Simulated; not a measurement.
The input, for the program:

```yaml
crystal:
  periodic: [false, false, false]
  atoms:
    - {symbol: P, position_ang: [0.000000, -0.062237, 0.000000]}
    - {symbol: H, position_ang: [0.000000, 0.956257, -1.002620]}
    - {symbol: H, position_ang: [0.000000, 0.956257, 1.002620]}
basis:
  gaussian: {orbitals: cc-pVDZ}
total_charge: 1
correlation: {active_space: {ras: {orbitals: [3, 0, 20], electrons: 6, max_holes: 2, max_particles: 2}, fixed_orbitals: true}}
scf: {lower_state_search: off}
output: {forces: true}
```

```sh
$ dft run in.yaml --threads 1 --pin off --events-out ev --progress --plain --max-ram 2393MiB
```

(1) Roughly how long does this take on 1 thread of Intel Xeon, shared host, and how much host memory?

```
these checks for a lower state are left out or cut short: starts, cluster_reference, orbital_swaps, neighbouring_geometries, increment
282 factors; integrals over basis functions are off by at most 9.1e-4 eV
mean field evaluation 1: about -9293.2597 eV, gradient 6.7e0 eV
mean field evaluation 2: about -9293.2607 eV, gradient 6.7e0 eV
mean field evaluation 4: about -9293.4727 eV, gradient 2.7e-1 eV
mean field evaluation 8: about -9293.4731 eV, gradient 3.9e-5 eV
mean field -9293.47313499 eV, -341.5288383684 hartree, gradient 9.2e-7 eV, S^2 0.000000; 0 other end points of the search recorded, 0 dependent functions left out
reference -9293.47313499 eV, -341.5288383684 hartree; 8, 8 occupied and 20, 20 virtual orbitals, 282 factors
state -9296.77986482 eV, -341.6503584486 hartree
the calculation of the forces begins
Total energy: -9296.77986482 eV, -341.6503584486 hartree
Atom 0 at     0.000000    -0.062237     0.000000 Å, force     0.000000     0.181363    -0.000000 eV/Å
Atom 1 at     0.000000     0.956257    -1.002620 Å, force    -0.000000    -0.090681    -0.232613 eV/Å
Atom 2 at     0.000000     0.956257     1.002620 Å, force    -0.000000    -0.090681     0.232613 eV/Å
Dipole moment:    -0.000000     0.187594     0.000000 e Å
Checks for a lower state left out: starts, cluster_reference, orbital_swaps, neighbouring_geometries, increment
```

Forces (eV/Å):
```
P    0.000  0.181  0.000
H    0.000 -0.091 -0.233
H    0.000 -0.091  0.233
```

Results:

(1) 1.3 s wall and 0.09 GiB.
